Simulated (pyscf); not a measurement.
A first-order saddle from PySCF, ωB97X-D3(BJ)/def2-SVP:

```xyz
13

O      0.6530     1.2893     2.4229
Si    -0.5766     0.7845     1.4626
O     -0.4938    -0.8483     1.3246
O     -2.0335     1.2154     2.0823
O     -0.4116     1.4401    -0.1331
H      1.5150     0.8815     2.2905
H     -1.1789    -1.2954     0.8175
H     -2.2543     2.1524     2.0862
H     -0.5429     2.6089     0.2507
F     -0.1753     1.0192    -2.4695
C     -0.1755     0.2938    -1.3757
F     -1.1706    -0.5899    -1.4230
F      0.9783    -0.3331    -1.2414
```
Charge 0, spin multiplicity 2.

Surface: doublet, charge 0. Lowest wavenumbers (cm⁻¹): 1873i, 33, 54, 75, 144.

Q: Which two sides does it connect, and which bonds change?

A: `[OH][Si]([OH])([OH])[OH]` + `[F][C]([F])[F]` [doublet] ⇌ `[OH][Si]([OH])([OH])[O][C]([F])([F])[F]` + `[H]` [doublet], a substitution at O read from left to right: H–O broken and C–O formed. At ωB97M-D3(BJ)/def2-TZVP it lies +212.0 kJ/mol from the left side and +184.2 kJ/mol from the right (each side as separated species at their lowest minima found). One saddle was located; it need not be the lowest between these sides. The angle at the attacked O is 151°.
